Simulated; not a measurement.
Job for the program: R-B3LYP/def2-TZVPPD on CH4 (SMILES C). Files ending in .json are basis or fitting sets from the Basis Set Exchange.

Input:
```yaml
crystal:
  periodic: [false, false, false]
  atoms:
    - {symbol: C, position_ang: [0.03880992, 0.04172191, 3.62609423]}
    - {symbol: H, position_ang: [-0.18286523, 0.71294005, 2.79833318]}
    - {symbol: H, position_ang: [-0.88681094, -0.39355590, 4.00152281]}
    - {symbol: H, position_ang: [0.69842848, -0.75297708, 3.27924938]}
    - {symbol: H, position_ang: [0.52846772, 0.59396375, 4.42723498]}
basis:
  gaussian:
    orbitals: def2-TZVPPD.json
hamiltonian:
  xc: {name: B3LYP}
scf: {lower_state_search: off}
```

The head of its log:

```
WARN dft: RAYON_NUM_THREADS=1 ignored (pool sized by the plan → 1); use --threads N
Functional definition: B3LYP
these checks for a lower state are left out or cut short: stability, starts, cluster_reference, orbital_swaps, neighbouring_geometries, increment
integrals: 0.01 GiB planned
410 factors; their error is unknown
mean field: 0.21 GiB planned
mean field evaluation 1: about -1097.5718 eV, gradient 5.0e1 eV
mean field evaluation 2: about -1095.4072 eV, gradient 5.4e1 eV
```

Question: What total energy does the run end on?

Answer: -40.5392 hartree.
